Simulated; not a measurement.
in.yaml

```yaml
crystal:
  periodic: [false, false, false]
  atoms:
    - {symbol: B, position_ang: [0.000000, 0.000000, 0.251900]}
    - {symbol: Al, position_ang: [0.000000, 0.000000, -1.688900]}
    - {symbol: H, position_ang: [0.000000, 0.000000, 1.437000]}
basis:
  gaussian: {orbitals: def2-SVP}
magnetization: {spin_polarized: false, initial_magnetization: 3}
correlation: {method: sc_nevpt2, electrons: all, active_space: {window: {electrons: 3, orbitals: 5}}}
accuracy: high
output: {forces: true}
```

```sh
$ dft run in.yaml --threads 1 --pin off --events-out ev --progress --plain --max-ram 2393MiB
```

Problem. Roughly how long does this take on 1 thread of Arm Neoverse V1, shared host, and how much host memory?

Solution. 1.7 s wall and 0.09 GiB.

```
661 factors; integrals over basis functions are off by at most 3.8e-9 eV
mean field evaluation 1: about -7263.2643 eV, gradient 9.3e0 eV
mean field evaluation 2: about -7263.2891 eV, gradient 9.4e0 eV
mean field evaluation 4: about -7264.2257 eV, gradient 2.4e0 eV
mean field evaluation 8: about -7264.3215 eV, gradient 4.7e-1 eV
mean field evaluation 16: about -7264.3398 eV, gradient 1.3e-6 eV
mean field evaluation 32: about -7264.1296 eV, gradient 1.7e0 eV
mean field -7264.33976277 eV, -266.9595623356 hartree, gradient 2.7e-8 eV, S^2 3.750000; 4 other end points of the search recorded, 0 dependent functions left out
reference -7264.33976277 eV, -266.9595623356 hartree; 11, 8 occupied and 26, 29 virtual orbitals, 661 factors
state -7264.63069711 eV, -266.9702539754 hartree
state -7264.63069711 eV, -266.9702539754 hartree; corrected -7267.50098257 eV, -267.0757350205 hartree
the calculation of the forces begins
Total energy: -7267.50098257 eV, -267.0757350205 hartree
Atom 0 at     0.000000     0.000000     0.251900 Å, force    -0.000000     0.000000    -0.227552 eV/Å
Atom 1 at     0.000000     0.000000    -1.688900 Å, force     0.000000    -0.000000     0.018127 eV/Å
Atom 2 at     0.000000     0.000000     1.437000 Å, force     0.000000    -0.000000     0.209425 eV/Å
Dipole moment:     0.000000    -0.000000    -0.388468 e Å
```

Forces (eV/Å):
```
B    0.000  0.000 -0.228
Al   0.000  0.000  0.018
H    0.000  0.000  0.209
```
